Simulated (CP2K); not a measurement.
# GFN0-xTB run of C3H4FN (SMILES C=NC(=C)F)

What is the energy difference between two shapes of C3H4FN at GFN0-xTB? The job is set up through an ASE script.

The results are computed with CP2K 2026.2.

4 further runs of the same task are left out: 4 set aside as unsound or not needed.

## Step 1: The structure to begin with

C3H4FN: 9 atoms, total charge 0, spin state singlet. As SMILES, `C=NC(=C)F`. Geometry: relaxed at GFN2-xTB. This is one conformer, not always the lowest.

Bond lengths: C1–N2 1.263 Å, N2–C3 1.361 Å, C3–C4 1.328 Å, C3–F5 1.369 Å, C1–H6 1.079 Å, C1–H7 1.091 Å, C4–H8 1.072 Å, C4–H9 1.074 Å. Angles: C1–N2–C3 122.8°, N2–C3–C4 123.2°, N2–C3–F5 117.6°, C4–C3–F5 119.1°, N2–C1–H6 117.6°, N2–C1–H7 124.9°, C3–C4–H8 119.7°, C3–C4–H9 121.1°, H6–C1–H7 117.6°, H8–C4–H9 119.2°.

## Step 2: Energy and forces at GFN0-xTB

calc.py

```python
import numpy as np
from ase import Atoms
from ase.calculators.cp2k import CP2K

atoms = Atoms(['C', 'N', 'C', 'C', 'F', 'H', 'H', 'H', 'H'],
              positions=[(0.332690, 1.605850, -0.708340),
                         (-0.146670, 0.813750, 0.150620),
                         (-0.013610, -0.537510, 0.063430),
                         (-0.497210, -1.376110, 0.972250),
                         (0.651970, -1.041390, -1.021330),
                         (0.176100, 2.662860, -0.555160),
                         (0.892480, 1.301250, -1.593990),
                         (-1.023260, -0.990940, 1.823290),
                         (-0.372490, -2.437770, 0.869230)])
atoms.set_cell([17.9, 21.1, 19.4])
atoms.center()
cp2k_input = """
&FORCE_EVAL
 METHOD QS
 &DFT
  &QS
   METHOD XTB
   EPS_DEFAULT 1.0E-10
   &XTB
    GFN_TYPE 0
    CHECK_ATOMIC_CHARGES F
   &END XTB
  &END QS
  &POISSON
   PERIODIC NONE
   POISSON_SOLVER ANALYTIC
  &END POISSON
  &SCF
   SCF_GUESS ATOMIC
   EPS_SCF 1.0E-07
   MAX_SCF 150
   ADDED_MOS 2
   &DIAGONALIZATION
    ALGORITHM STANDARD
   &END DIAGONALIZATION
   &MIXING
    METHOD DIRECT_P_MIXING
    ALPHA 0.4
   &END MIXING
   &SMEAR ON
    METHOD FERMI_DIRAC
    ELECTRONIC_TEMPERATURE [K] 300
   &END SMEAR
  &END SCF
  &PRINT
   &MOMENTS
    PERIODIC F
    REFERENCE COM
    MAX_MOMENT 1
   &END MOMENTS
   &MO ON
    ENERGIES T
    OCCUPATION_NUMBERS T
    NDIGITS 6
    &EACH
     QS_SCF 0
    &END EACH
    ADD_LAST NUMERIC
   &END MO
   &HIRSHFELD OFF
   &END HIRSHFELD
  &END PRINT
 &END DFT
 &SUBSYS
 &END SUBSYS
&END FORCE_EVAL
"""
calc = CP2K(command="cp2k.psmp -s", label="calc", inp=cp2k_input, basis_set=None, basis_set_file=None, potential_file=None, pseudo_potential=None, xc=None, cutoff=None, max_scf=None, charge=None, uks=False,
            force_eval_method=None, print_level="LOW", poisson_solver=None, stress_tensor=False)
atoms.calc = calc
e = atoms.get_potential_energy()
f = atoms.get_forces()
print(f"energy = {e:.6f} eV")
print("forces (eV/angstrom):")
for s, v in zip(atoms.get_chemical_symbols(), f):
    print(f"{s:2s} {v[0]:10.5f} {v[1]:10.5f} {v[2]:10.5f}")
```

On the command line:

```bash
$ OMP_NUM_THREADS=1 python calc.py
```

What it wrote:

```text
energy = -417.271019 eV
forces (eV/angstrom):
C     0.04731   -0.00573   -0.09136
N     0.09272   -0.55840   -0.09081
C     0.43567   -0.58352   -0.70335
C     0.37953    0.25293   -0.68605
F    -0.89606    0.83790    1.46077
H    -0.00046    0.22331   -0.01770
H     0.03246   -0.06972   -0.04724
H    -0.05033    0.00464    0.09490
H    -0.04085   -0.10141    0.08085
```

calc.out:

```text
CP2K| version string:                                       CP2K version 2026.2
 CP2K| Input file name                                                  calc.inp

[... 19 lines left out ...]
 *** WARNING in qs_kind_types.F:2330 :: Information provided in the input ***
[... 51 lines left out ...]
  Core Hamiltonian energy:                                    -15.41939395441358
[... 2 lines left out ...]
  Charge equilibration energy:                                 -0.08133362289268
[... 2 lines left out ...]
  Fermi energy:                                                -0.33627340296478
[... 4 lines left out ...]
 TB_DIPOLE| Ref. Point [Bohr]      17.23996741      19.42538627      17.78227014
[... 2 lines left out ...]
 TB_DIPOLE| Derivative [a.u.]       0.00000000       0.00000000       0.00000000
[... 42 lines left out ...]
 -------------------------------------------------------------------------------
```

Run time: 1.7 s. Hardware: 1 thread of Intel Xeon Platinum 8488C (Sapphire Rapids), shared host; peak memory 0.19 GiB.

## Step 3: The distorted shape, same level

job.py

```python
import numpy as np
from ase import Atoms
from ase.calculators.cp2k import CP2K

atoms = Atoms(['C', 'N', 'C', 'C', 'F', 'H', 'H', 'H', 'H'],
              positions=[(0.366971, 1.654918, -0.645369),
                         (-0.299793, 0.765054, 0.203312),
                         (-0.037962, -0.420482, -0.017718),
                         (-0.637534, -1.343615, 0.943973),
                         (0.606786, -1.167732, -0.918857),
                         (0.146260, 2.607985, -0.369613),
                         (0.981863, 1.317652, -1.570829),
                         (-1.092661, -1.055670, 1.899592),
                         (-0.415690, -2.376163, 1.119345)])
atoms.set_cell([18.1, 21.0, 19.5])
atoms.center()
cp2k_input = """
&FORCE_EVAL
 METHOD Quickstep
 &DFT
  # Quickstep
  &QS
   METHOD XTB
   EPS_DEFAULT 1.0E-10
   &XTB
    GFN_TYPE 0
    CHECK_ATOMIC_CHARGES F
   &END XTB
  &END QS
  &POISSON
   PERIODIC NONE
   POISSON_SOLVER ANALYTIC
  &END POISSON
  &SCF
   SCF_GUESS ATOMIC
   EPS_SCF 1.0E-07
   MAX_SCF 150
   ADDED_MOS 2
   &DIAGONALIZATION
    ALGORITHM STANDARD
   &END DIAGONALIZATION
   &MIXING
    METHOD DIRECT_P_MIXING
    ALPHA 0.4
   &END MIXING
   &SMEAR ON
    METHOD FERMI_DIRAC
    ELECTRONIC_TEMPERATURE [K] 300
   &END SMEAR
  &END SCF
  # extra output
  &PRINT
   &MOMENTS
    PERIODIC F
    REFERENCE COM
    MAX_MOMENT 1
   &END MOMENTS
   &MO ON
    ENERGIES T
    OCCUPATION_NUMBERS T
    NDIGITS 6
    &EACH
     QS_SCF 0
    &END EACH
    ADD_LAST NUMERIC
   &END MO
   &HIRSHFELD OFF
   &END HIRSHFELD
  &END PRINT
 &END DFT
 &SUBSYS
 &END SUBSYS
&END FORCE_EVAL
"""
cp2k = CP2K(command="cp2k.psmp -s", label="run", inp=cp2k_input, basis_set=None, basis_set_file=None, potential_file=None, pseudo_potential=None, xc=None, cutoff=None, max_scf=None, charge=None, uks=False,
            force_eval_method=None, print_level="LOW", poisson_solver=None, stress_tensor=False)
atoms.calc = cp2k
e = atoms.get_potential_energy()
f = atoms.get_forces()
print(f"energy = {e:.6f} eV")
print("forces (eV/angstrom):")
for s, v in zip(atoms.get_chemical_symbols(), f):
    print(f"{s:2s} {v[0]:10.5f} {v[1]:10.5f} {v[2]:10.5f}")
```

On the command line:

```bash
$ OMP_NUM_THREADS=1 python job.py
```

What it wrote:

```text
energy = -415.417910 eV
forces (eV/angstrom):
C    -1.40404   -5.22623    1.04291
N     2.89258    7.73203   -4.09098
C    -1.74677   -9.28681    3.37876
C     1.03517    1.44159   -0.46195
F     0.02263    1.52818   -0.21248
H    -0.12003    2.83341    0.19805
H    -1.09907    0.63395    1.85538
H    -0.04832    0.93667   -0.70370
H     0.46785   -0.59278   -1.00600
```

run.out:

```text
CP2K| version string:                                       CP2K version 2026.2
 CP2K| Input file name                                                   run.inp

[... 19 lines left out ...]
 *** WARNING in qs_kind_types.F:2330 :: Information provided in the input ***
[... 50 lines left out ...]
  Core Hamiltonian energy:                                    -15.33344008397855
[... 2 lines left out ...]
  Charge equilibration energy:                                 -0.08189820563913
[... 2 lines left out ...]
  Fermi energy:                                                -0.36686726607279
[... 4 lines left out ...]
 TB_DIPOLE| Ref. Point [Bohr]      17.29050422      19.30542500      17.85173381
[... 2 lines left out ...]
 TB_DIPOLE| Derivative [a.u.]       0.00000000       0.00000000       0.00000000
[... 41 lines left out ...]
 -------------------------------------------------------------------------------
```

It took 1.6 s on 1 thread of Intel Xeon Platinum 8488C (Sapphire Rapids), shared host; peak memory 0.19 GiB.

## Step 4: What came out

At GFN0-xTB:

| quantity | value |
| --- | --- |
| first shape: total energy | -15.33443 Eh |
| first shape: dipole moment (from atomic charges alone) | 1.51 D |
| first shape: HOMO energy | -11.29 eV |
| first shape: LUMO energy | -8.25 eV |
| first shape: HOMO–LUMO gap | 3.04 eV |
| first shape: dispersion energy | -5.28 kJ/mol |
| distorted shape: total energy | -15.26633 Eh |
| distorted shape: dipole moment (from atomic charges alone) | 4.42 D |
| distorted shape: HOMO energy | -10.85 eV |
| distorted shape: LUMO energy | -9.12 eV |
| distorted shape: HOMO–LUMO gap | 1.73 eV |
| distorted shape: dispersion energy | -5.24 kJ/mol |
| energy change with the atoms displaced | 1.853 eV |

In words: With the atoms displaced the energy rises by 1.85 eV (43 kcal/mol). The first shape isn't relaxed at this level, so the change isn't measured from a minimum. The dipole (first shape) comes from point charges on the atoms alone, without atomic dipoles, so it is partial. The dipole (distorted shape) comes from point charges on the atoms alone, without atomic dipoles, so it is partial.
